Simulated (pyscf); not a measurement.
`[CH3][O][O]` [doublet] + `[CH3][CH3]` → `[CH3][O][OH]` + `[CH2][CH3]` [doublet], a hydrogen abstraction (doublet surface; C–H broken, H–O formed). Single points on ωB97X-D3(BJ)/def2-SVP structures (PySCF, gas phase). Energies in eV from the separated reactants.

Small-basis levels: PySCF, no dispersion term, spherical d functions. Open shells are spin-unrestricted. 

Question: In single points HF/STO-3G puts the saddle at 2.12 eV and the reaction energy at +1.96 eV. Should these be trusted to within a few kcal/mol? Compare with ωB97M-D3(BJ)/def2-TZVP.

Answer: ωB97M-D3(BJ)/def2-TZVP gives ΔE‡ = 1.10 eV and ΔE = +0.88 eV. HF/STO-3G lies 1.01 eV over it in the barrier and 1.08 eV over it in the reaction energy, so on this step it does not hold to within 0.13 eV. ωB97M-D3(BJ)/def2-TZVP has limits of its own. H₃C–O–O• lies 2.13 eV over its isomer HO–CH•–OH (electronic energy, ωB97M-D3(BJ)). H₃C–O–OH lies 2.76 eV over its isomer HO–CH₂–OH (electronic energy, ωB97M-D3(BJ)). One saddle was located; it need not be the lowest between these sides. The angle at the transferred H is 174°.
